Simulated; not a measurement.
Program: an electronic-structure code.

Input file:

```yaml
crystal:
  periodic: [false, false, false]
  atoms:
    - { symbol: B, position_ang: [0.039207, -0.008259, -0.045289] }
    - { symbol: H, position_ang: [0.078794, -0.372569, 1.14995] }
    - { symbol: "N", position_ang: [1.264566, -0.012666, -0.737039] }
    - { symbol: H, position_ang: [2.15525, -0.465804, -0.464239] }
    - { symbol: H, position_ang: [1.53295, 0.625489, -1.46608] }
    - { symbol: H, position_ang: [-1.00567, 0.474186, -0.477306] }
basis:
  gaussian: { orbitals: "6-31G*" }
hamiltonian:
  xc: pbe0
md:
  timestep: 0.25
  n_steps: 25
  ensemble: nvt_nose_hoover
  temperature: 30000.0
  initial_velocities: maxwell_boltzmann
  seed: 660091
```

Command:

```bash
$ dft run input.yaml --threads 1 --pin off --max-ram 2048MiB --backend cpu --events-out ev --progress --plain --runs-dir out
```

Question: What happens when this is run, and what is wrong with the input?

Answer: The starting temperature is far beyond what bonds survive. The program accepted the input, but its numbers aren't properties of this system. The run went to its last step.

```
md step     0: t =     0.00 fs  T = 30000.0 K  F+E_penalty+E_count = -2228.94467714 eV  E_kin = 15.511200 eV  conserved = -2213.43347727 eV  (20 SCF iters)
md step     1: t =     0.25 fs  T = 29872.1 K  F+E_penalty+E_count = -2228.88325855 eV  E_kin = 15.445081 eV  conserved = -2213.43817760 eV  (22 SCF iters)
md step     2: t =     0.50 fs  T = 29056.1 K  F+E_penalty+E_count = -2228.46745126 eV  E_kin = 15.023174 eV  conserved = -2213.44427925 eV  (22 SCF iters)
md step     3: t =     0.75 fs  T = 27435.7 K  F+E_penalty+E_count = -2227.63521676 eV  E_kin = 14.185367 eV  conserved = -2213.44985899 eV  (22 SCF iters)
md step     4: t =     1.00 fs  T = 24949.8 K  F+E_penalty+E_count = -2226.34991168 eV  E_kin = 12.900066 eV  conserved = -2213.44987704 eV  (22 SCF iters)
md step     5: t =     1.25 fs  T = 21736.5 K  F+E_penalty+E_count = -2224.67556738 eV  E_kin = 11.238625 eV  conserved = -2213.43701889 eV  (22 SCF iters)
md step     6: t =     1.50 fs  T = 18303.5 K  F+E_penalty+E_count = -2222.87246900 eV  E_kin = 9.463637 eV  conserved = -2213.40898251 eV  (22 SCF iters)
md step     7: t =     1.75 fs  T = 15518.7 K  F+E_penalty+E_count = -2221.40335484 eV  E_kin = 8.023768 eV  conserved = -2213.37984182 eV  (23 SCF iters)
md step     8: t =     2.00 fs  T = 14192.8 K  F+E_penalty+E_count = -2220.71193792 eV  E_kin = 7.338221 eV  conserved = -2213.37411039 eV  (23 SCF iters)
md step     9: t =     2.25 fs  T = 14482.0 K  F+E_penalty+E_count = -2220.88390561 eV  E_kin = 7.487778 eV  conserved = -2213.39670243 eV  (23 SCF iters)
md step    10: t =     2.50 fs  T = 15775.7 K  F+E_penalty+E_count = -2221.58158610 eV  E_kin = 8.156670 eV  conserved = -2213.42573346 eV  (23 SCF iters)
md step    11: t =     2.75 fs  T = 17214.9 K  F+E_penalty+E_count = -2222.34132138 eV  E_kin = 8.900797 eV  conserved = -2213.44165744 eV  (23 SCF iters)
md step    12: t =     3.00 fs  T = 18223.1 K  F+E_penalty+E_count = -2222.86320307 eV  E_kin = 9.422062 eV  conserved = -2213.44266111 eV  (23 SCF iters)
md step    13: t =     3.25 fs  T = 18627.5 K  F+E_penalty+E_count = -2223.06495415 eV  E_kin = 9.631154 eV  conserved = -2213.43576961 eV  (23 SCF iters)
md step    14: t =     3.50 fs  T = 18511.4 K  F+E_penalty+E_count = -2222.99585182 eV  E_kin = 9.571147 eV  conserved = -2213.42717308 eV  (23 SCF iters)
md step    15: t =     3.75 fs  T = 18046.1 K  F+E_penalty+E_count = -2222.74739109 eV  E_kin = 9.330553 eV  conserved = -2213.41984277 eV  (24 SCF iters)
md step    16: t =     4.00 fs  T = 17395.3 K  F+E_penalty+E_count = -2222.40502535 eV  E_kin = 8.994059 eV  conserved = -2213.41453693 eV  (23 SCF iters)
md step    17: t =     4.25 fs  T = 16682.3 K  F+E_penalty+E_count = -2222.03231888 eV  E_kin = 8.625431 eV  conserved = -2213.41104847 eV  (23 SCF iters)
md step    18: t =     4.50 fs  T = 15988.7 K  F+E_penalty+E_count = -2221.67094234 eV  E_kin = 8.266813 eV  conserved = -2213.40890264 eV  (25 SCF iters)
md step    19: t =     4.75 fs  T = 15363.5 K  F+E_penalty+E_count = -2221.34581143 eV  E_kin = 7.943559 eV  conserved = -2213.40766058 eV  (25 SCF iters)
md step    20: t =     5.00 fs  T = 14833.4 K  F+E_penalty+E_count = -2221.07041477 eV  E_kin = 7.669469 eV  conserved = -2213.40701394 eV  (25 SCF iters)
md step    21: t =     5.25 fs  T = 14410.4 K  F+E_penalty+E_count = -2220.85074658 eV  E_kin = 7.450737 eV  conserved = -2213.40676336 eV  (25 SCF iters)
md step    22: t =     5.50 fs  T = 14096.7 K  F+E_penalty+E_count = -2220.68784305 eV  E_kin = 7.288532 eV  conserved = -2213.40678228 eV  (24 SCF iters)
md step    23: t =     5.75 fs  T = 13887.9 K  F+E_penalty+E_count = -2220.57936068 eV  E_kin = 7.180597 eV  conserved = -2213.40698680 eV  (25 SCF iters)
md step    24: t =     6.00 fs  T = 13775.2 K  F+E_penalty+E_count = -2220.52060903 eV  E_kin = 7.122309 eV  conserved = -2213.40731559 eV  (24 SCF iters)
md step    25: t =     6.25 fs  T = 13746.4 K  F+E_penalty+E_count = -2220.50530951 eV  E_kin = 7.107439 eV  conserved = -2213.40772164 eV  (24 SCF iters)
Total energy: -2220.50532566 eV, -81.6020656054 hartree
Atom 0 at     0.262003     0.089762    -0.070407 Å, force   -14.750705    -0.343548    10.247525 eV/Å
Atom 1 at     0.193182    -0.680290     0.914797 Å, force    -1.377963     1.693313     0.345117 eV/Å
Atom 2 at     1.184444    -0.131577    -0.756017 Å, force    16.198508    -0.521829    -7.778866 eV/Å
Atom 3 at     2.192002    -0.236804     0.203290 Å, force    -3.111258     0.357719    -3.688622 eV/Å
Atom 4 at     0.465992     1.107145    -0.872091 Å, force     0.697346    -0.794576    -0.131944 eV/Å
Atom 5 at    -1.365804     0.672422    -0.970582 Å, force     2.344071    -0.391079     1.006790 eV/Å
Dipole moment:     0.378323     0.188192     0.249463 e Å
```

Run time: the PBE0/6-31G* dynamics run behind this (6 atoms in its input) took 18 s of wall time on one thread of Arm Neoverse V1, with a peak memory of 0.078 GiB. The host was shared, and the program was a development build.
